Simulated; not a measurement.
Eight cases of atomisation energy of first-row species (electronic energies, kJ/mol), geometries: B3LYP-D3(BJ)/def2-TZVP. Functionals by the program in def2-TZVPD; columns hold the difference against the high level (AFQMC by cisd_afqmc): A = CCSD(T)/CBS(cc-pVQZ,cc-pV5Z) + [CCSDT(Q) - CCSD(T)]/cc-pVDZ + core + X2C; B = CCSD(T)/CBS(cc-pVTZ,cc-pVQZ) + [CCSDT(Q) - CCSD(T)]/cc-pVDZ + core + X2C; C = CCSD(T)/CBS(cc-pVTZ,cc-pVQZ) + [CCSDT(Q) - CCSD(T)]/cc-pVTZ + core + X2C. The cases were drawn at random from those of this class that have a high level and all functionals, leaving out states under which another spin lies or may lie. Left out are anions, K, Ca, elements past Kr, ionisation of Li, Na and Mg, pi-pi* triplets of linear molecules and other triplets made from a closed-shell parent. Runs that doubt their state, and full CI more than 15 mEh from coupled cluster, are set aside; a case stays where another high level and all functionals remain. AFQMC serves as high level only in triple zeta or larger, with a steady walk, a bar under 0.8 kcal/mol and agreement with other high levels or trials where they ran; where none ran, an unstable determinant or (outside 3d species) a high T1 diagnostic also bars it, so strongly correlated cases are thinned. No case was kept or dropped by the size of a functional's miss. Each difference is the functional minus the high level; affinities count positive where energy is released, gaps as the second state minus the first. UHF or UKS for unpaired electrons; spin-orbit terms are left out. CBS(X,Y): correlation extrapolated as X^-3, Hartree-Fock from the larger set (Q,5: extrapolated as (X+1)exp(-9√X)). A bracket is a step between two methods taken in the basis named. The functionals are non-relativistic, so their misses hold any scalar relativity. '+ core + X2C': CCSD(T) terms for core correlation (cc-pwCVTZ) and scalar relativity (cc-pVTZ-DK). Where a partner has so few electrons that a lower coupled-cluster level is exact, that level stands in.

| case | level | value |
|---|---|---|
| C4H5N (cyclopropanecarbonitrile, SMILES N#CC1CC1) | B | 4409.3 |
| C2HF3 (1,1,2-trifluoroethene, SMILES FC=C(F)F) | B | 2448.2 |
| C4H8 (cyclobutane, SMILES C1CCC1) | B | 4817.6 |
| CH4B (SMILES C[BH], doublet) | C | 2003.5 |
| C4H6 (SMILES C1[C@H]2C[C@@H]12) | B | 4130.0 |
| C2HO (SMILES [C]#CO, doublet) | C | 1529.6 |
| C2H3O2 (SMILES O([C]=O)C, doublet) | B | 2850.1 |
| C2H5N (N-methylmethanimine, SMILES C=NC) | A | 3057.4 |

Task: Predict the difference of PBE, r2SCAN, B3LYP for each case and sum up.

Result: 
```
case                                                 PBE  r2SCAN  B3LYP
-------------------------------------------------  -----  ------  -----
C4H5N (cyclopropanecarbonitrile, SMILES N#CC1CC1)  136.1    -6.2  -29.4
C2HF3 (1,1,2-trifluoroethene, SMILES FC=C(F)F)     132.9    18.1  -22.6
C4H8 (cyclobutane, SMILES C1CCC1)                   63.4   -12.0  -45.6
CH4B (SMILES C[BH], doublet)                        31.8    30.0   11.5
C4H6 (SMILES C1[C@H]2C[C@@H]12)                    100.6     9.6  -40.4
C2HO (SMILES [C]#CO, doublet)                      105.5    22.1    2.8
C2H3O2 (SMILES O([C]=O)C, doublet)                 119.2    24.1  -13.5
C2H5N (N-methylmethanimine, SMILES C=NC)            71.6   -13.4    0.4
```
PBE: mean +95.1, mean absolute 95.1, median absolute 103.1, largest +136.1; r2SCAN: mean +9.0, mean absolute 16.9, median absolute 15.8, largest +30.0; B3LYP: mean -17.1, mean absolute 20.8, median absolute 18.0, largest -45.6 kJ/mol. PBE lies above in 8 and below in 0 of the eight.
